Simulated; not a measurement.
# BH2ClO (SMILES OBCl) at 5 levels

Aim: a comparison of 5 runs (UB3LYP/STO-3G, UPBE/STO-3G, UPBE0/STO-3G, r2SCAN/STO-3G, CCSDT(Q)/STO-3G) of BH2ClO. 

Program for the calculation: unnamed code.

65 further runs of the same task are left out: 4 that didn't finish, 61 set aside as unsound or not needed.

### 1 The system as given

BH2ClO: 5 atoms, total charge 0, spin state singlet. As SMILES, `OBCl`. The Cl3–B2 distance was set to 2.208 Å, away from the relaxed value.

Bond lengths: O1–B2 1.340 Å, B2–Cl3 2.208 Å, O1–H4 0.963 Å, B2–H5 1.189 Å. Angles: O1–B2–Cl3 121.0°, O1–B2–H5 119.8°, Cl3–B2–H5 119.2°, B2–O1–H4 113.9°.

### 2 The energy at UB3LYP/STO-3G (run 1)

Contents of molecule.yaml:

```yaml
crystal:
  periodic: [false, false, false]
  atoms:
    - {symbol: O, position_ang: [-0.965692, -1.026869, 0.130390]}
    - {symbol: B, position_ang: [0.276608, -0.545469, 0.271190]}
    - {symbol: Cl, position_ang: [0.788600, 1.496000, -0.395300]}
    - {symbol: H, position_ang: [-1.580092, -0.407069, -0.276410]}
    - {symbol: H, position_ang: [1.120908, -1.223369, 0.761890]}
basis:
  gaussian: {orbitals: STO-3G}
magnetization: {spin_polarized: true, initial_magnetization: 0}
hamiltonian: {xc: {name: B3LYP}}
accuracy: high
```

Started as:

```
$ dft run molecule.yaml --threads 1 --pin off --max-ram 2610MiB --events-out events.jsonl --progress --plain --runs-dir runs
```

Standard output:

```text
Warning: RAYON_NUM_THREADS=1 ignored (pool sized by the plan → 1); use --threads N
Functional definition: B3LYP
  name "B3LYP"
  parameter a0 = 0.2
  parameter ax = 0.72
  parameter ac = 0.81
  exchange = (1 - a0 - ax)*slater_x + ax*b88_x + a0*exact_x
  correlation = (1 - ac)*vwn_rpa_c + ac*lyp_c
365 factors; integrals over basis functions are off by at most 3.1e-8 eV
mean field evaluation 1: about -15104.4035 eV, gradient 1.3e1 eV
mean field evaluation 2: about -15102.0974 eV, gradient 2.3e1 eV
mean field evaluation 4: about -15106.2460 eV, gradient 6.5e-1 eV
mean field evaluation 8: about -15106.2116 eV, gradient 1.8e-3 eV
mean field evaluation 16: about -15106.2116 eV, gradient 1.9e-8 eV
mean field -15106.21164627 eV, -555.1430386426 hartree, gradient 1.9e-8 eV, S^2 0.000000; 0 other end points of the search recorded, 0 dependent functions left out
reference -15106.21167314 eV, -555.1430396300 hartree; 16, 16 occupied and 5, 5 virtual orbitals, 365 factors
Total energy: -15106.21167314 eV, -555.1430396300 hartree
```

It took 2 s on 1 thread of Arm Neoverse V1, shared host; peak memory 0.13 GiB.

### 3 The energy at UPBE/STO-3G (run 2)

Contents of molecule.yaml:

```yaml
crystal:
  periodic: [false, false, false]
  atoms:
    - symbol: O
      position_ang: [-0.965692, -1.026869, 0.130390]
    - symbol: B
      position_ang: [0.276608, -0.545469, 0.271190]
    - symbol: Cl
      position_ang: [0.788600, 1.496000, -0.395300]
    - symbol: H
      position_ang: [-1.580092, -0.407069, -0.276410]
    - symbol: H
      position_ang: [1.120908, -1.223369, 0.761890]
basis:
  gaussian: {orbitals: STO-3G}
accuracy: high
hamiltonian: {xc: pbe}
magnetization: {spin_polarized: true, initial_magnetization: 0}
```

Started as:

```
$ dft run molecule.yaml --threads 1 --pin off --max-ram 2610MiB --events-out events.jsonl --progress --plain --runs-dir runs
```

Standard output:

```text
Warning: RAYON_NUM_THREADS=1 ignored (pool sized by the plan → 1); use --threads N
Functional definition: PBE
  name "PBE"
  parameter kappa = 0.804
  parameter beta = 0.06672455060314922
  exchange = pbe_x(kappa = kappa, mu = beta*pi^2/3)
  correlation = pbe_c(beta = beta)
365 factors; integrals over basis functions are off by at most 3.1e-8 eV
mean field evaluation 1: about -15095.9876 eV, gradient 1.1e1 eV
mean field evaluation 2: about -15080.8196 eV, gradient 4.8e1 eV
mean field evaluation 4: about -15097.4554 eV, gradient 3.9e0 eV
mean field evaluation 8: about -15097.5067 eV, gradient 6.9e-2 eV
mean field evaluation 16: about -15097.5067 eV, gradient 8.6e-8 eV
mean field -15097.50672734 eV, -554.8231387720 hartree, gradient 8.8e-8 eV, S^2 0.000000; 0 other end points of the search recorded, 0 dependent functions left out
reference -15097.50672913 eV, -554.8231388380 hartree; 16, 16 occupied and 5, 5 virtual orbitals, 365 factors
Total energy: -15097.50672913 eV, -554.8231388380 hartree
```

It took 1.8 s on 1 thread of Arm Neoverse V1, shared host; peak memory 0.13 GiB.

### 4 A single-point energy at UPBE0/STO-3G (run 3)

Contents of molecule.yaml:

```yaml
crystal:
  periodic: [false, false, false]
  atoms:
    - {symbol: O, position_ang: [-0.965692, -1.026869, 0.130390]}
    - {symbol: B, position_ang: [0.276608, -0.545469, 0.271190]}
    - {symbol: Cl, position_ang: [0.788600, 1.496000, -0.395300]}
    - {symbol: H, position_ang: [-1.580092, -0.407069, -0.276410]}
    - {symbol: H, position_ang: [1.120908, -1.223369, 0.761890]}
basis:
  gaussian: {orbitals: STO-3G}
magnetization: {spin_polarized: true, initial_magnetization: 0}
hamiltonian: {xc: {name: PBE0}}
accuracy: high
```

Started as:

```
$ dft run molecule.yaml --threads 1 --pin off --max-ram 2610MiB --events-out events.jsonl --progress --plain --runs-dir runs
```

Standard output:

```text
Warning: RAYON_NUM_THREADS=1 ignored (pool sized by the plan → 1); use --threads N
Functional definition: PBE0
  name "PBE0"
  parameter a = 0.25
[... 2 set-up lines as earlier in the session ...]
  exchange = (1 - a)*pbe_x(kappa = kappa, mu = beta*pi^2/3) + a*exact_x
[... 1 set-up line as earlier in the session ...]
365 factors; integrals over basis functions are off by at most 3.1e-8 eV
mean field evaluation 1: about -15098.0030 eV, gradient 1.3e1 eV
mean field evaluation 2: about -15096.8079 eV, gradient 2.0e1 eV
mean field evaluation 4: about -15099.8382 eV, gradient 2.0e-1 eV
mean field evaluation 8: about -15099.8086 eV, gradient 9.6e-4 eV
mean field -15099.80859196 eV, -554.9077307367 hartree, gradient 7.5e-8 eV, S^2 0.000000; 0 other end points of the search recorded, 0 dependent functions left out
reference -15099.80859331 eV, -554.9077307861 hartree; 16, 16 occupied and 5, 5 virtual orbitals, 365 factors
Total energy: -15099.80859331 eV, -554.9077307861 hartree
```

Wall time 1.8 s (1 thread of Arm Neoverse V1, shared host); peak memory 0.13 GiB.

Run 4 isn't shown in full; the table further down has it.

### 5 The energy at CCSDT(Q)/STO-3G (run 5)

Contents of molecule.yaml:

```yaml
crystal:
  periodic: [false, false, false]
  atoms:
    - symbol: O
      position_ang: [-0.965692, -1.026869, 0.130390]
    - symbol: B
      position_ang: [0.276608, -0.545469, 0.271190]
    - symbol: Cl
      position_ang: [0.788600, 1.496000, -0.395300]
    - symbol: H
      position_ang: [-1.580092, -0.407069, -0.276410]
    - symbol: H
      position_ang: [1.120908, -1.223369, 0.761890]
basis:
  gaussian:
    orbitals: STO-3G
correlation:
  method: ccsdt_q
  frozen_orbitals: {B: 1, Cl: 5, H: 0, O: 1}
accuracy: high
scf:
  omitted_lower_state_checks: [cluster_reference, increment]
```

Started as:

```
$ dft run molecule.yaml --threads 1 --pin off --max-ram 2610MiB --events-out events.jsonl --progress --plain --runs-dir runs
```

Standard output:

```text
Warning: RAYON_NUM_THREADS=1 ignored (pool sized by the plan → 1); use --threads N
Functional definition: HF
  name "HF"
  exchange = exact_x
  correlation = 0
these checks for a lower state are left out or cut short: cluster_reference, increment
365 factors; integrals over basis functions are off by at most 3.1e-8 eV
mean field evaluation 1: about -15072.3314 eV, gradient 2.2e1 eV
mean field evaluation 2: about -15072.3808 eV, gradient 2.2e1 eV
mean field evaluation 4: about -15074.9306 eV, gradient 2.1e0 eV
mean field evaluation 8: about -15074.9520 eV, gradient 6.0e-2 eV
mean field -15074.95204621 eV, -553.9942695288 hartree, gradient 2.8e-8 eV, S^2 0.000000; 0 other end points of the search recorded, 0 dependent functions left out
7 core orbitals not correlated: weight in the atoms' cores, before any rotation towards them, 1.000 or more for the frozen orbitals, at most 0.000 for the correlated occupied ones
reference -15074.95204621 eV, -553.9942695288 hartree; 9, 9 occupied and 5, 5 virtual orbitals, 365 factors
second order -2.62035542 eV of doubles, -0.00000000 eV of singles
cycle   1  -2.89785280 eV  change   -2.8e-1 eV  update   1.0e-1
cycle   2  -3.21223982 eV  change   -3.1e-1 eV  update   4.8e-2
cycle   3  -3.37530709 eV  change   -1.6e-1 eV  update   2.6e-2
cycle   4  -3.39276885 eV  change   -1.7e-2 eV  update   8.1e-3
cycle   5  -3.39098458 eV  change    1.8e-3 eV  update   3.3e-3
cycle   6  -3.39038312 eV  change    6.0e-4 eV  update   1.1e-3
cycle   7  -3.39072787 eV  change   -3.4e-4 eV  update   4.2e-4
cycle   8  -3.39080071 eV  change   -7.3e-5 eV  update   1.3e-4
cycle   9  -3.39079447 eV  change    6.2e-6 eV  update   5.2e-5
cycle  10  -3.39080499 eV  change   -1.1e-5 eV  update   1.9e-5
cycle  11  -3.39080462 eV  change    3.8e-7 eV  update   9.7e-6
cycle  12  -3.39080594 eV  change   -1.3e-6 eV  update   4.4e-6
cycle  13  -3.39080358 eV  change    2.4e-6 eV  update   2.1e-6
cycle  14  -3.39080303 eV  change    5.5e-7 eV  update   9.8e-7
cycle  15  -3.39080277 eV  change    2.6e-7 eV  update   3.2e-7
cycle  16  -3.39080270 eV  change    6.6e-8 eV  update   1.2e-7
cycle  17  -3.39080278 eV  change   -7.6e-8 eV  update   4.3e-8
cycle  18  -3.39080229 eV  change    4.8e-7 eV  update   8.6e-8
cycle  19  -3.39080216 eV  change    1.4e-7 eV  update   3.4e-8
cycle  20  -3.39080212 eV  change    3.6e-8 eV  update   1.4e-8
cycle  21  -3.39080212 eV  change    1.3e-9 eV  update   4.8e-9
cycle  22  -3.39080212 eV  change   -1.4e-9 eV  update   1.7e-9
perturbative correction 0.00696244 eV, 0.0002558650 hartree
Total energy: -15078.33588589 eV, -554.1186233434 hartree
Checks for a lower state left out: cluster_reference, increment
```

Wall time 0.42 s (1 thread of Arm Neoverse V1, shared host).

### 6 Overview of the runs

```csv
run,level,frozen core orbitals,energy (Eh),wall time
1,UB3LYP/STO-3G,–,-555.143040,2 s
2,UPBE/STO-3G,–,-554.823139,1.8 s
3,UPBE0/STO-3G,–,-554.907731,1.8 s
4,r2SCAN/STO-3G,–,-555.099950,2.8 s
5,CCSDT(Q)/STO-3G,7,-554.118623,0.42 s
```

### 7 Results

| quantity | value |
| --- | --- |
| run 5: total energy | -554.11862 Eh |
| run 5: correlation energy (7 core orbitals frozen) | -124.4 mEh |
| run 5: T1 diagnostic | 0.018 |

**Reading.** Totals of different functionals can't be ranked against each other. In runs 1, 2, 3, 4, 5 the basis is minimal, so the values are rough. All runs together took 8.8 s, the longest 2.8 s.
